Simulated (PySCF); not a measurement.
PySCF input (BP86/def2-TZVPD):

```python
from pyscf import gto, scf, dft

mol = gto.M(
    atom='''
    O    -0.00000000   -0.00000000   -0.60212663
    O     0.00000000    0.00000000    0.60212663
    ''',
    basis='def2-tzvpd',
    charge=0,
    spin=2,
    symmetry='D2h',
    verbose=4,
)

mf = dft.UKS(mol, xc='bp86').density_fit(auxbasis='def2-universal-jkfit')
mf.grids.level = 3
mf.conv_tol = 1e-9
mf.max_cycle = 100
mf.max_memory = 1500
mf.kernel()
if not mf.converged:
    mf = mf.newton()
    mf.kernel(mf.make_rdm1())
mf.analyze()
```

End of the output:

```
Extra cycle  E= -150.399641406616  delta_E= -5.97e-13  |g|= 5.63e-07  |ddm|= 1.13e-06
converged SCF energy = -150.399641406616  <S^2> = 2.0045061  2S+1 = 3.0030025
**** SCF Summaries ****
Total Energy =                        -150.399641406615530
Nuclear Repulsion Energy =              28.123105515927772
One-electron Energy =                 -261.998557194420869
Two-electron Energy =                   83.475810271877577
Two-electron Coulomb Energy =          100.522945924489946
DFT Exchange-Correlation Energy =      -17.047135652612361
HOMO-LUMO gap [eV] =                     2.283359310454109
Wave-function symmetry = B1g
alpha occupancy for each irrep:     Ag  B1g  B2g  B3g   Au  B1u  B2u  B3u
                                     3    0    1    1    0    2    1    1
beta  occupancy for each irrep:     Ag  B1g  B2g  B3g   Au  B1u  B2u  B3u
                                     3    0    0    0    0    2    1    1
**** MO energy ****
alpha MO #1 (Ag #1), energy= -18.9245159718911 occ= 1
alpha MO #2 (B1u #1), energy= -18.9244900626417 occ= 1
alpha MO #3 (Ag #2), energy= -1.21498418312772 occ= 1
alpha MO #4 (B1u #2), energy= -0.755005390184301 occ= 1
alpha MO #5 (B2u #1), energy= -0.502211374917941 occ= 1
alpha MO #6 (B3u #1), energy= -0.502211374917942 occ= 1
alpha MO #7 (Ag #3), energy= -0.501840173773139 occ= 1
alpha MO #8 (B2g #1), energy= -0.252746995372586 occ= 1
alpha MO #9 (B3g #1), energy= -0.252746995372585 occ= 1
alpha MO #10 (B1u #3), energy= 0.0347464144114937 occ= 0
alpha MO #11 (Ag #4), energy= 0.0454474282113182 occ= 0
alpha MO #12 (B2u #2), energy= 0.0683706386388663 occ= 0
alpha MO #13 (B3u #2), energy= 0.0683706386388667 occ= 0
alpha MO #14 (Ag #5), energy= 0.114709391012887 occ= 0
alpha MO #15 (B2g #2), energy= 0.117085216646444 occ= 0
alpha MO #16 (B3g #2), energy= 0.117085216646444 occ= 0
alpha MO #17 (B1u #4), energy= 0.148128929156329 occ= 0
alpha MO #18 (B1u #5), energy= 0.258391485141431 occ= 0
alpha MO #19 (B1g #1), energy= 0.293117871569871 occ= 0
alpha MO #20 (Ag #6), energy= 0.29312379121194 occ= 0
alpha MO #21 (Ag #7), energy= 0.38962058290722 occ= 0
alpha MO #22 (B2g #3), energy= 0.43909360531301 occ= 0
alpha MO #23 (B3g #3), energy= 0.439093605313006 occ= 0
alpha MO #24 (B1u #6), energy= 0.447396785254037 occ= 0
alpha MO #25 (B2u #3), energy= 0.448152998760455 occ= 0
alpha MO #26 (B3u #3), energy= 0.448152998760456 occ= 0
alpha MO #27 (B1u #7), energy= 0.466871684324062 occ= 0
alpha MO #28 (Au #1), energy= 0.466880737948164 occ= 0
alpha MO #29 (B2u #4), energy= 0.496786379848404 occ= 0
alpha MO #30 (B3u #4), energy= 0.496786379848404 occ= 0
alpha MO #31 (Ag #8), energy= 0.579161854620182 occ= 0
alpha MO #32 (B1u #8), energy= 0.741372977296841 occ= 0
alpha MO #33 (B2g #4), energy= 0.859452629198508 occ= 0
alpha MO #34 (B3g #4), energy= 0.859452629198491 occ= 0
alpha MO #35 (Ag #9), energy= 0.862965137560877 occ= 0
alpha MO #36 (B1u #9), energy= 1.1722525349407 occ= 0
alpha MO #37 (B1g #2), energy= 1.39725591479367 occ= 0
alpha MO #38 (Ag #10), energy= 1.39725782621659 occ= 0
alpha MO #39 (B2u #5), energy= 1.39832948126173 occ= 0
alpha MO #40 (B3u #5), energy= 1.39832948126174 occ= 0
alpha MO #41 (B1u #10), energy= 1.71167119745625 occ= 0
alpha MO #42 (Au #2), energy= 1.7116729358861 occ= 0
alpha MO #43 (Ag #11), energy= 1.85540765808334 occ= 0
alpha MO #44 (B2g #5), energy= 2.04489818150699 occ= 0
alpha MO #45 (B3g #5), energy= 2.04489818150699 occ= 0
alpha MO #46 (B1u #11), energy= 2.29897731782384 occ= 0
alpha MO #47 (B2u #6), energy= 2.40332131876683 occ= 0
alpha MO #48 (B3u #6), energy= 2.40332131876683 occ= 0
alpha MO #49 (Ag #12), energy= 2.69601973153997 occ= 0
alpha MO #50 (B2g #6), energy= 2.90034682214296 occ= 0
alpha MO #51 (B3g #6), energy= 2.90034682214296 occ= 0
alpha MO #52 (Ag #13), energy= 3.01207788931573 occ= 0
alpha MO #53 (B1u #12), energy= 3.11728511248132 occ= 0
alpha MO #54 (B1u #13), energy= 4.13819294694812 occ= 0
alpha MO #55 (B1g #3), energy= 4.44464094327122 occ= 0
alpha MO #56 (Ag #14), energy= 4.44464105017695 occ= 0
alpha MO #57 (B2u #7), energy= 4.57085257916761 occ= 0
alpha MO #58 (B3u #7), energy= 4.5708525791676 occ= 0
alpha MO #59 (B2u #8), energy= 4.76436099764364 occ= 0
alpha MO #60 (B3u #8), energy= 4.76436099764364 occ= 0
alpha MO #61 (Ag #15), energy= 4.86928752211945 occ= 0
alpha MO #62 (B2g #7), energy= 5.00684464461303 occ= 0
alpha MO #63 (B3g #7), energy= 5.00684464461302 occ= 0
alpha MO #64 (B1u #14), energy= 5.56334089749834 occ= 0
alpha MO #65 (Au #3), energy= 5.56334145859167 occ= 0
alpha MO #66 (Ag #16), energy= 6.03073194833068 occ= 0
alpha MO #67 (B1g #4), energy= 6.03074896553958 occ= 0
alpha MO #68 (B2g #8), energy= 6.14204833198465 occ= 0
alpha MO #69 (B3g #8), energy= 6.14204833198465 occ= 0
alpha MO #70 (B1u #15), energy= 6.20205022071865 occ= 0
alpha MO #71 (Au #4), energy= 6.20206866809092 occ= 0
alpha MO #72 (B1u #16), energy= 6.33655783080594 occ= 0
alpha MO #73 (B2u #9), energy= 6.3467551854597 occ= 0
alpha MO #74 (B3u #9), energy= 6.3467551854597 occ= 0
alpha MO #75 (B2g #9), energy= 7.08297269177386 occ= 0
alpha MO #76 (B3g #9), energy= 7.08297269177385 occ= 0
alpha MO #77 (Ag #17), energy= 7.30338351544631 occ= 0
alpha MO #78 (B1u #17), energy= 8.50963634528446 occ= 0
alpha MO #79 (Ag #18), energy= 42.9176761235099 occ= 0
alpha MO #80 (B1u #18), energy= 43.5497869386862 occ= 0
beta  MO #1 (Ag #1), energy= -18.8988042038482 occ= 1
beta  MO #2 (B1u #1), energy= -18.8987661516106 occ= 1
beta  MO #3 (Ag #2), energy= -1.17303269090996 occ= 1
beta  MO #4 (B1u #2), energy= -0.691259284555869 occ= 1
beta  MO #5 (Ag #3), energy= -0.469647137050217 occ= 1
beta  MO #6 (B2u #1), energy= -0.434940773758635 occ= 1
beta  MO #7 (B3u #1), energy= -0.434940773758634 occ= 1
beta  MO #8 (B2g #1), energy= -0.168835087733045 occ= 0
beta  MO #9 (B3g #1), energy= -0.168835087733044 occ= 0
beta  MO #10 (B1u #3), energy= 0.0401041183124278 occ= 0
beta  MO #11 (Ag #4), energy= 0.051750223604202 occ= 0
beta  MO #12 (B2u #2), energy= 0.0726999420864743 occ= 0
beta  MO #13 (B3u #2), energy= 0.0726999420864748 occ= 0
beta  MO #14 (Ag #5), energy= 0.113066956322726 occ= 0
beta  MO #15 (B2g #2), energy= 0.122987221674739 occ= 0
beta  MO #16 (B3g #2), energy= 0.12298722167474 occ= 0
beta  MO #17 (B1u #4), energy= 0.17525220452152 occ= 0
beta  MO #18 (B1u #5), energy= 0.272684766833876 occ= 0
beta  MO #19 (Ag #6), energy= 0.301282973045772 occ= 0
beta  MO #20 (B1g #1), energy= 0.30128322072605 occ= 0
beta  MO #21 (Ag #7), energy= 0.391173362104198 occ= 0
beta  MO #22 (B1u #6), energy= 0.455781328989079 occ= 0
[...]
```
